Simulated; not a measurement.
How the smallest direct gap on the k points sampled of antiferromagnetic (type II) rock-salt NiO moves with the method

No measured value is used here.

```csv
level (code),value (eV)
LDA,(withheld)
PBE,1.14
r²SCAN,2.59
HSE06,5.04
PBE0,5.81
```

Question: Some entries are withheld; supply them.

Answer: 
- LDA, value (eV): 0.62

Computed values are for a static lattice. Spin-polarised runs: LDA (opposed moments), PBE (opposed moments), r²SCAN (opposed moments), HSE06 (opposed moments), PBE0 (opposed moments). Values are at the measured cell. Cutoffs and k meshes differ between the levels. The program's density-functional and Hartree–Fock values are scalar-relativistic unless marked +SOC, with PAW data made under PBE.
